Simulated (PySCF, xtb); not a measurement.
acetone (C3H6O), SMILES CC(C)=O.

GFN2-xTB run with xtb at its own geometry gives an orbital gap of 4.10 eV and a dipole moment of 3.42 D.

Geometry: PBE0-D3(BJ)/def2-SVP.

What does PBE/def2-TZVP run with PySCF give? (An estimate is asked for; the answer gives what the named calculation found.)

gap 4.08 eV (levels -5.62 and -1.54 eV), dipole 2.84 D.
